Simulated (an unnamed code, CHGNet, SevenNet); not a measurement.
Chalcopyrite AgGaS2: properties by level of theory

```csv
level (code),lattice constant a (Å),lattice parameter c (Å)
CHGNet-r²SCAN (CHGNet),…,…
SevenNet-0 (SevenNet),5.774,10.633
PBE (unnamed code),5.774,…
r²SCAN (unnamed code),…,10.389
```

**Question.** What belongs in the gaps?

**Answer.** 
- CHGNet-r²SCAN (CHGNet), lattice constant a (Å): 5.803
- CHGNet-r²SCAN (CHGNet), lattice parameter c (Å): 10.193
- PBE (unnamed code), lattice parameter c (Å): 10.622
- r²SCAN (unnamed code), lattice constant a (Å): 5.757

The unnamed code's density-functional and Hartree–Fock values are scalar-relativistic unless marked +SOC, with PAW data made under PBE.
